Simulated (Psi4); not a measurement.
# UMP2/aug-cc-pVDZ run of C2H3N2 (SMILES C=NC=[N])

Aim: the vertical electron affinity of C2H3N2 at UMP2/aug-cc-pVDZ, from 2 runs. 

Program for the calculation: Psi4 1.11.

2 further runs of the same task are left out: 2 set aside as unsound or not needed.

## 1. The molecule

C2H3N2 has 7 atoms, charge 0, and is taken as a doublet. SMILES: `C=NC=[N]`. The coordinates come from a GFN2-xTB relaxation.

Bond lengths: C1–N2 1.254 Å, N2–C3 1.397 Å, C3–N4 1.222 Å, C1–H5 1.081 Å, C1–H6 1.095 Å, C3–H7 1.113 Å. Angles: C1–N2–C3 122.0°, N2–C3–N4 129.0°, N2–C1–H5 117.6°, N2–C1–H6 125.4°, N2–C3–H7 113.1°, N4–C3–H7 117.9°, H5–C1–H6 117.0°.

## 2. The energy at UMP2/aug-cc-pVDZ

The input, c2h3n2.json:

```json
{
  "schema_name": "qcschema_input",
  "schema_version": 1,
  "molecule": {
    "schema_name": "qcschema_molecule",
    "schema_version": 2,
    "symbols": ["C", "N", "C", "N", "H", "H", "H"],
    "geometry": [-0.76813588, 2.0389389, 0.11160722, -0.99892813, -0.08728645, -0.90892047, 0.58366081, -2.11082408, -0.2987846, 0.5043679, -4.2931365, -1.04832557, -2.0637699, 3.51012848, -0.46167899, 0.63738572, 2.53266764, 1.54798805, 2.10540057, -1.59048799, 1.05813325],
    "molecular_charge": 0,
    "molecular_multiplicity": 2,
    "fix_symmetry": "c1",
    "fix_com": true,
    "fix_orientation": true
  },
  "driver": "energy",
  "model": {
    "method": "mp2",
    "basis": "aug-cc-pVDZ"
  },
  "keywords": {
    "reference": "uhf",
    "puream": true,
    "e_convergence": 1e-09,
    "d_convergence": 1e-08,
    "scf_type": "pk",
    "num_frozen_docc": 4,
    "mp2_type": "conv",
    "maxiter": 200
  }
}
```

The run is started by

```sh
psi4 --qcschema c2h3n2.json -n 1 --memory 1600MB
```

stdout:

```text
[...]
  Running in c1 symmetry.
[...]
  Nuclear repulsion =   99.232590452570406
[...]
  Multiplicity = 2
[...]
  Nalpha       = 15
  Nbeta        = 14
[...]
    Number of basis functions: 119
[...]
   @UHF iter   1:  -186.17266831312244   -9.09820e-01   3.58855e-03 ADIIS/DIIS
[...]
   @UHF iter  24:  -186.33352095445301   -9.83391e-12   5.88335e-09 DIIS
[...]
   @S^2 Observed:                1.099030484E+00
[...]
    Orbital Energies [Eh]
    ---------------------
    Alpha Occupied:
       1A    -15.621283     2A    -15.611205     3A    -11.306607
       4A    -11.306499     5A     -1.320591     6A     -1.246820
       7A     -0.913676     8A     -0.786563     9A     -0.717644
      10A     -0.658346    11A     -0.588665    12A     -0.577679
      13A     -0.501529    14A     -0.478048    15A     -0.428679
    Alpha Virtual:
      16A      0.030108    17A      0.044474    18A      0.059565
      19A      0.062904    20A      0.096055    21A      0.096931
      22A      0.107946    23A      0.143882    24A      0.153464
      25A      0.153648    26A      0.164928    27A      0.192543
[...]
  @UHF Final Energy:  -186.33352095445301
   => Energetics <=
    Nuclear Repulsion Energy =             99.2325904525704061
    One-Electron Energy =                -447.8943387385066899
    Two-Electron Energy =                 162.3282273314832480
    Total Energy =                       -186.3335209544530073
  UHF NO Occupations:
  HONO-2 :   13  A 1.9616068
  HONO-1 :   14  A 1.8640406
[...]
 Multipole Moments:
 ------------------------------------------------------------------------------------
     Multipole            Electronic (a.u.)      Nuclear  (a.u.)        Total (a.u.)
 ------------------------------------------------------------------------------------
 L = 1.  Multiply by 2.5417464519 to convert [e a0] to [Debye]
 Dipole X            :          4.2412450           -3.8897556            0.3514894
 Dipole Y            :         27.9625311          -26.6419636            1.3205675
 Dipole Z            :         13.4348164          -12.6793442            0.7554722
 Magnitude           :                                                    1.5614678
[...]
	SCS-MP2 Total Energy (a.u.)        :  -186.85812941667101
	SOS-MP2 Total Energy (a.u.)        :  -186.85191281960434
	SCSN-MP2 Total Energy (a.u.)       :  -186.57689143681111
[...]
	SOS-PI-MP2 Total Energy (a.u.)     :  -186.89178911692369
[...]
	MP2 Total Energy (a.u.)            :  -186.87056261080434
[...]
```

The result, in JSON:

```text
{
 "driver": "energy",
 "model": {
  "method": "mp2",
  "basis": "aug-cc-pVDZ"
 },
 "success": true,
 "return_result": -186.87056261080434,
 "properties": {
  "calcinfo_nbasis": 119,
  "calcinfo_nmo": 119,
  "calcinfo_nalpha": 15,
  "calcinfo_nbeta": 14,
  "calcinfo_natom": 7,
  "nuclear_repulsion_energy": 99.2325904525704,
  "return_energy": -186.87056261080434,
  "scf_one_electron_energy": -447.8943387385067,
  "scf_two_electron_energy": 162.32822733148325,
  "scf_dipole_moment": [0.35148935965718886, 1.320567535503283, 0.7554721737168748],
  "scf_total_energy": -186.333520954453,
  "scf_iterations": 24,
  "mp2_same_spin_correlation_energy": -0.13827868315800587,
  "mp2_opposite_spin_correlation_energy": -0.3987629731933379,
  "mp2_singles_energy": 0.0,
  "mp2_doubles_energy": -0.5370416563513438,
  "mp2_correlation_energy": -0.5370416563513345,
  "mp2_total_energy": -186.87056261080434
 }
}
```

It took 17 s on 1 thread of Intel Xeon Platinum 8488C (Sapphire Rapids), shared host; peak memory 0.99 GiB.

## 3. The singlet anion, same level

The input, job.py:

```python
import psi4

psi4.set_memory('1600 MB')
psi4.set_num_threads(1)
psi4.set_output_file('run.log', False)

mol = psi4.geometry("""
-1 1
C     -0.76813588     2.03893890     0.11160722
N     -0.99892813    -0.08728645    -0.90892047
C      0.58366081    -2.11082408    -0.29878460
N      0.50436790    -4.29313650    -1.04832557
H     -2.06376990     3.51012848    -0.46167899
H      0.63738572     2.53266764     1.54798805
H      2.10540057    -1.59048799     1.05813325
units bohr
symmetry c1
no_reorient
no_com
""")

psi4.set_options(dict(puream=True, e_convergence=1e-09, d_convergence=1e-08, scf_type='pk', num_frozen_docc=4, mp2_type='conv'))

e_tot, wfn = psi4.energy('mp2/aug-cc-pVDZ', return_wfn=True)
print(f'total energy {e_tot:.8f} hartree = {e_tot * 27.211386:.5f} eV')
for k, v in sorted(psi4.core.scalar_variables().items()):
    print(f'{k:45s} {v:18.10f}')
```

The run is started by

```sh
python job.py
```

run.log:

```text
[...]
  Running in c1 symmetry.
[...]
  Nuclear repulsion =   99.232590452570406
[...]
  Multiplicity = 1
[...]
  Nalpha       = 15
  Nbeta        = 15
[...]
    Number of basis functions: 119
[...]
   @RHF iter   1:  -186.05799821692077   -7.95150e-01   5.41076e-03 DIIS/ADIIS
[...]
   @RHF iter  17:  -186.30597425688157   -5.20117e-12   4.86571e-09 DIIS
[...]
    Orbital Energies [Eh]
    ---------------------
    Doubly Occupied:
       1A    -15.397174     2A    -15.272357     3A    -11.108699
       4A    -11.044917     5A     -1.069585     6A     -0.914694
       7A     -0.694561     8A     -0.558128     9A     -0.469959
      10A     -0.429100    11A     -0.321421    12A     -0.269798
      13A     -0.231148    14A     -0.155115    15A     -0.080966
[...]
  @RHF Final Energy:  -186.30597425688157
   => Energetics <=
    Nuclear Repulsion Energy =             99.2325904525704061
    One-Electron Energy =                -455.0418841929037512
    Two-Electron Energy =                 169.5033194834518042
    Total Energy =                       -186.3059742568815693
[...]
 Multipole Moments:
 ------------------------------------------------------------------------------------
     Multipole            Electronic (a.u.)      Nuclear  (a.u.)        Total (a.u.)
 ------------------------------------------------------------------------------------
 L = 1.  Multiply by 2.5417464519 to convert [e a0] to [Debye]
 Dipole X            :          3.8507420           -3.8897556           -0.0390137
 Dipole Y            :         30.2660739          -26.6419636            3.6241103
 Dipole Z            :         13.9106260          -12.6793442            1.2312818
 Magnitude           :                                                    3.8277608
[...]
	SCS-MP2 Total Energy (a.u.)        :  -186.91229530618966
	SOS-MP2 Total Energy (a.u.)        :  -186.90409639075077
	SCSN-MP2 Total Energy (a.u.)       :  -186.59219413553964
[...]
	SOS-PI-MP2 Total Energy (a.u.)     :  -186.95010578566379
[...]
	MP2 Total Energy (a.u.)            :  -186.92869313706746
[...]
```

The script printed:

```text
total energy -186.92869314 hartree = -5086.58882 eV
CURRENT CORRELATION ENERGY                         -0.6227188802
CURRENT ENERGY                                   -186.9286931371
CURRENT REFERENCE ENERGY                         -186.3059742569
DD SOLVATION ENERGY                                 0.0000000000
HF KINETIC ENERGY                                 186.3305278218
HF POTENTIAL ENERGY                              -372.6365020786
HF TOTAL ENERGY                                  -186.3059742569
HF VIRIAL RATIO                                     1.9998682258
MP2 CORRELATION ENERGY                             -0.6227188802
MP2 DOUBLES ENERGY                                 -0.6227188802
MP2 OPPOSITE-SPIN CORRELATION ENERGY               -0.4600939491
MP2 SAME-SPIN CORRELATION ENERGY                   -0.1626249311
MP2 SINGLES ENERGY                                  0.0000000000
MP2 TOTAL ENERGY                                 -186.9286931371
NUCLEAR REPULSION ENERGY                           99.2325904526
ONE-ELECTRON ENERGY                              -455.0418841929
PCM POLARIZATION ENERGY                             0.0000000000
PE ENERGY                                           0.0000000000
SCF ITERATION ENERGY                             -186.3059742569
SCF ITERATIONS                                     17.0000000000
SCF TOTAL ENERGY                                 -186.3059742569
SCS(N)-MP2 CORRELATION ENERGY                      -0.2862198787
SCS(N)-MP2 TOTAL ENERGY                          -186.5921941355
SCS-MP2 CORRELATION ENERGY                         -0.6063210493
SCS-MP2 TOTAL ENERGY                             -186.9122953062
SCS-MP2-VDW CORRELATION ENERGY                     -0.6702327204
SCS-MP2-VDW TOTAL ENERGY                         -186.9762069773
SOS-MP2 CORRELATION ENERGY                         -0.5981221339
SOS-MP2 TOTAL ENERGY                             -186.9040963908
SOS-PI-MP2 CORRELATION ENERGY                      -0.6441315288
SOS-PI-MP2 TOTAL ENERGY                          -186.9501057857
TWO-ELECTRON ENERGY                               169.5033194835
```

Run time: 14 s. Hardware: 1 thread of Intel Xeon Platinum 8488C (Sapphire Rapids), shared host; peak memory 0.99 GiB.

## 4. Results

Level: UMP2/aug-cc-pVDZ, 4 core orbitals frozen.

| quantity | value |
| --- | --- |
| doublet C2H3N2: total energy | -186.87056 Eh |
| doublet C2H3N2: HOMO energy (Hartree–Fock orbitals) (highest over α and β) | -11.27 eV |
| doublet C2H3N2: LUMO energy (Hartree–Fock orbitals) (lowest over α and β) | 0.80 eV |
| doublet C2H3N2: correlation energy (4 core orbitals frozen) | -537.0 mEh |
| doublet C2H3N2: ⟨S²⟩ of the reference determinant | 1.099 |
| singlet anion: total energy | -186.92869 Eh |
| singlet anion: HOMO energy (Hartree–Fock orbitals) | -2.20 eV |
| singlet anion: LUMO energy (Hartree–Fock orbitals) | 3.57 eV |
| singlet anion: HOMO–LUMO gap (to an unbound level, set by the basis) | 5.78 eV |
| singlet anion: correlation energy (4 core orbitals frozen) | -622.7 mEh |
| vertical electron affinity (to the singlet anion) | 1.582 eV |

**Reading.** At fixed nuclei the extra electron is bound by 1.58 eV (153 kJ/mol). ⟨S²⟩ (doublet C2H3N2) is 1.10 where a pure doublet has 0.75: the reference is spin-contaminated.
